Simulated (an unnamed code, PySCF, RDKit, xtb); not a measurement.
# BSiHF: a search for the lowest isomer, part 2 of 2

Task: start from the formula BSiHF (odd number of electrons), draw up candidate structures, narrow them down in stages, and characterise the one that lies lowest at 298.15 K.

xtb, the unnamed code and PySCF; isolated molecules. Earlier steps stand in the parts before.

## (13) Electronic excitations (TD-CAM-B3LYP/def2-SVPD)

The input, start.xyz:

```xyz
4
BFHSi
B     -0.007283    -0.718489    -0.141708
F     -1.255338    -0.953940    -0.414378
Si     1.815131    -0.387478     0.139908
H      0.939610    -0.686323    -1.264943
```

The input, run.py:

```python
# FB[Si]
from pyscf import gto, dft, tdscf

molecule = gto.M(
    atom='start.xyz',
    verbose=3,
    spin=1,
    charge=0,
    basis='def2-svpd',
    max_memory=1860,
)

calc0 = dft.UKS(molecule)
calc0.xc = 'cam-b3lyp'
calc0 = calc0.density_fit(auxbasis='def2-universal-jkfit')
calc0.max_cycle = 100
calc0.grids.level = 2
calc0.kernel()
if not calc0.converged:
    calc0 = calc0.newton().run(calc0.mo_coeff, calc0.mo_occ)

e_tot = calc0.e_tot
print('Final energy', e_tot)

td = tdscf.TDA(calc0)
td.nstates = 5
td.kernel()
td.analyze()
roots = td.e * 27.211386
osc = td.oscillator_strength()
print('state   eV      nm      f')
for i, (w, f) in enumerate(zip(roots, osc), 1):
    print('%3d %9.4f %8.1f %9.5f' % (i, w, 1239.842 / w, f))
```

Started as:

```bash
$ OMP_NUM_THREADS=1 python run.py
```

Output:

```text
WARN: HOMO -0.171792637660275 >= LUMO -0.171792637660274

converged SCF energy = -414.514102660298  <S^2> = 0.75385618  2S+1 = 2.0038525
Final energy -414.51410266029836
Excitation energies (eV)
[2.04675816 3.56656511 3.60028263 4.10258753 4.37163052]

** Excitation energies and oscillator strengths **
state   eV      nm      f
  1    2.0468    605.8   0.00033
  2    3.5666    347.6   0.00827
  3    3.6003    344.4   0.00029
  4    4.1026    302.2   0.04770
  5    4.3716    283.6   0.00618
```

The roots found:

```csv
excited state,energy (eV),strength
1,2.047,0.0003
2,3.567,0.0083
3,3.600,0.0003
4,4.103,0.0477
5,4.372,0.0062
```

## (14) The cation at the same geometry (PBE0/def2-TZVPD)

The input, input.yaml:

```yaml
basis:
  gaussian: {orbitals: def2-TZVPD}
crystal:
  periodic: [false, false, false]
  atoms:
    - symbol: B
      position_ang: [-0.007283, -0.718489, -0.141708]
    - symbol: F
      position_ang: [-1.255338, -0.953940, -0.414378]
    - symbol: Si
      position_ang: [1.815131, -0.387478, 0.139908]
    - symbol: H
      position_ang: [0.939610, -0.686323, -1.264943]
total_charge: 1
hamiltonian: {xc: pbe0}
```

Started as:

```bash
$ dft run input.yaml --threads 1 --pin off --max-ram 2610MiB --events-out events.jsonl --progress --plain --runs-dir runs
```

Output:

```text
Warning: RAYON_NUM_THREADS=1 ignored (pool sized by the plan → 1); use --threads N
[... 2 set-up lines as earlier in the session ...]
  parameter a = 0.25
  parameter kappa = 0.804
  parameter beta = 0.06672455060314922
  exchange = (1 - a)*pbe_x(kappa = kappa, mu = beta*pi^2/3) + a*exact_x
  correlation = pbe_c(beta = beta)
709 factors; their error is unknown
mean field evaluation 1: about -11261.3554 eV, gradient 7.8e1 eV
mean field evaluation 2: about -11125.7073 eV, gradient 2.3e2 eV
mean field evaluation 4: about -11271.4279 eV, gradient 7.9e0 eV
mean field evaluation 8: about -11271.5489 eV, gradient 1.6e-1 eV
mean field evaluation 16: about -11271.5614 eV, gradient 1.7e-5 eV
mean field -11271.56136759 eV, -414.2222401201 hartree, gradient 1.7e-5 eV, S^2 0.000000; 0 other end points of the search recorded, 0 dependent functions left out
reference -11271.56139772 eV, -414.2222412274 hartree; 14, 14 occupied and 115, 115 virtual orbitals, 709 factors
Total energy: -11271.56139772 eV, -414.2222412274 hartree
```

Run time: 4.8 s. Hardware: 1 thread of AMD EPYC (Zen 3), shared host.

Difference from the parent: 8.77 eV. Only this spin of the product was run; a higher spin can lie lower.

## (15) The anion at the same geometry (PBE0/def2-TZVPD)

The input, input.yaml:

```yaml
crystal:
  periodic: [false, false, false]
  atoms:
    - {symbol: B, position_ang: [-0.007283, -0.718489, -0.141708]}
    - {symbol: F, position_ang: [-1.255338, -0.953940, -0.414378]}
    - {symbol: Si, position_ang: [1.815131, -0.387478, 0.139908]}
    - {symbol: H, position_ang: [0.939610, -0.686323, -1.264943]}
basis:
  gaussian:
    orbitals: def2-TZVPD
scf:
  lower_state_search: "off"
hamiltonian:
  xc: {name: PBE0}
total_charge: -1
```

Started as:

```bash
$ dft run input.yaml --threads 1 --pin off --max-ram 2610MiB --events-out events.jsonl --progress --plain --runs-dir runs
```

Output, shortened:

```text
Warning: RAYON_NUM_THREADS=1 ignored (pool sized by the plan → 1); use --threads N
[... 2 set-up lines as earlier in the session ...]
[...]
709 factors; their error is unknown
[...]
mean field -11281.73944982 eV, -414.5962777431 hartree, gradient 1.2e-6 eV, S^2 0.000000; 0 other end points of the search recorded, 0 dependent functions left out
reference -11281.73948190 eV, -414.5962789223 hartree; 15, 15 occupied and 114, 114 virtual orbitals, 709 factors
Total energy: -11281.73948190 eV, -414.5962789223 hartree
Checks for a lower state left out: stability, starts, cluster_reference, orbital_swaps, neighbouring_geometries, increment
```

It took 2.5 s on 1 thread of AMD EPYC (Zen 3), shared host.

Parent less the species with the added electron: 1.41 eV.

## (16) The quartet at the same geometry (PBE0/def2-TZVPD)

Edit input.yaml of step 15 so:

```diff
@@ -10,6 +10,6 @@
     orbitals: def2-TZVPD
-scf:
-  lower_state_search: "off"
 hamiltonian:
-  xc: {name: PBE0}
-total_charge: -1
+  xc: pbe0
+magnetization:
+  spin_polarized: true
+  initial_magnetization: 3
```

Started as:

```bash
$ dft run input.yaml --threads 1 --pin off --max-ram 2610MiB --events-out events.jsonl --progress --plain --runs-dir runs
```

Output, shortened:

```text
Warning: RAYON_NUM_THREADS=1 ignored (pool sized by the plan → 1); use --threads N
[... 7 set-up lines as earlier in the session ...]
709 factors; their error is unknown
mean field evaluation 1: about -11274.2908 eV, gradient 2.0e1 eV
mean field evaluation 2: about -11272.3586 eV, gradient 2.9e1 eV
mean field evaluation 4: about -11276.2883 eV, gradient 1.4e0 eV
mean field evaluation 8: about -11276.3206 eV, gradient 1.2e-1 eV
mean field evaluation 16: about -11276.3208 eV, gradient 9.0e-4 eV
mean field evaluation 32: about -11276.2444 eV, gradient 5.5e-1 eV
mean field -11276.32075980 eV, -414.3971445580 hartree, gradient 1.0e-5 eV, S^2 3.756830; 4 other end points of the search recorded, 0 dependent functions left out
reference -11276.32079574 eV, -414.3971458789 hartree; 16, 13 occupied and 113, 116 virtual orbitals, 709 factors
Total energy: -11276.32079574 eV, -414.3971458789 hartree
```

It took 24 s on 1 thread of AMD EPYC (Zen 3), shared host.

It lies 4.01 eV above the doublet.

## (17) Stability of the SCF solution (PBE0/def2-SVP)

The input, input.xyz:

```xyz
4
BFHSi
B     -0.007283    -0.718489    -0.141708
F     -1.255338    -0.953940    -0.414378
Si     1.815131    -0.387478     0.139908
H      0.939610    -0.686323    -1.264943
```

The input, run.py:

```python
from pyscf import gto, dft

mol = gto.M(
    atom='input.xyz',
    verbose=3,
    max_memory=1860,
    spin=1,
    basis='def2-svp',
)

calc0 = dft.UKS(mol)
calc0.xc = 'pbe0'
calc0 = calc0.density_fit(auxbasis='def2-universal-jkfit')
calc0.max_cycle = 100
calc0.grids.level = 3
calc0.kernel()
if not calc0.converged:
    calc0 = calc0.newton().run(calc0.mo_coeff, calc0.mo_occ)

energy = calc0.e_tot
print('E = %.10f Eh' % energy)
mo_i, mo_e, stable_i, stable_e = calc0.stability(internal=True, external=True, return_status=True)
print('stable: internal', stable_i, 'external', stable_e)
```

Started as:

```bash
$ OMP_NUM_THREADS=1 python run.py
```

Output:

```text
WARN: HOMO -0.187918609810718 >= LUMO -0.187918609810718

converged SCF energy = -414.293441426747  <S^2> = 0.75476864  2S+1 = 2.004763
E = -414.2934414267 Eh
<class 'pyscf.df.df_jk.DFUKS'> wavefunction is stable in the internal stability analysis
<class 'pyscf.df.df_jk.DFUKS'> wavefunction is stable in the real -> complex stability analysis
<class 'pyscf.df.df_jk.DFUKS'> wavefunction has an UHF/UKS -> GHF/GKS instability
stable: internal True external False
```

The stability test raises a flag; for an open shell a flag towards a general spinor solution can be the free rotation of the spin.

## (18) Summary of results

What follows sums up all 2 parts.

| quantity | value |
| --- | --- |
| lowest structure found | [F][B]1[H][Si]1 ‡, doublet, Cs |
| funnel | 22 starts, 5 minima at GFN2-xTB, 4 screening runs, 3 relaxed, 1 ranked |
| harmonic wavenumbers, lowest and highest (r2SCAN-D4/def2-SVP) | 279 and 1721 cm⁻¹ |
| rotational constants, same geometry | 10.96, 0.1439, 0.1421 cm⁻¹ |
| dipole moment (PBE0/def2-TZVPD) | 0.08 D |
| HOMO energy (highest over α and β) (PBE0/def2-TZVPD) | -6.49 eV |
| LUMO energy (lowest over α and β) (PBE0/def2-TZVPD) | -3.30 eV |
| lowest excitation (TD-CAM-B3LYP/def2-SVPD) | 2.05 eV (f = 0.000) |
| strongest of the states computed, same level | 4.10 eV (f = 0.048) |
| vertical ionisation energy (to the singlet cation) | 8.77 eV |
| vertical electron affinity | 1.41 eV |
| vertical quartet less doublet | +4.01 eV |

In words: The search ends on `[F][B]1[H][Si]1` ‡. Only this structure reached the final ranking, so no rival was compared at the last level. The stability test raises a flag; for an open shell a flag towards a general spinor solution can be the free rotation of the spin. The search is not exhaustive (a finite list of starts, one conformer a finalist), so a lower isomer can't be ruled out.

‡ marks the bonded skeleton alone, with all bonds drawn single: no Lewis structure was assigned that passes a check against the bond lengths.
